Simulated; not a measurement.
Antifluorite Mg2Si, treated with r²SCAN0 (plane waves, PAW).

Numerical settings: plane-wave cutoff 520 eV, 8×8×8 k mesh, Fermi–Dirac smearing 0.01 eV, scalar-relativistic PAW data made under PBE.

Computed at the level's own relaxed cell.

Question: What does this level give for the pressure derivative B′ of the bulk modulus, volume per atom, smallest direct gap on the k points sampled and lattice parameter a?

Answer: 
- pressure derivative B′ of the bulk modulus: 3.9
- volume per atom: 21.07 Å³/atom
- smallest direct gap on the k points sampled: 3.48 eV
- lattice parameter a: 6.323 Å

The computed numbers hold no vibrational or temperature effects.

Cost on a shared machine: around 16 core-minutes (rough).
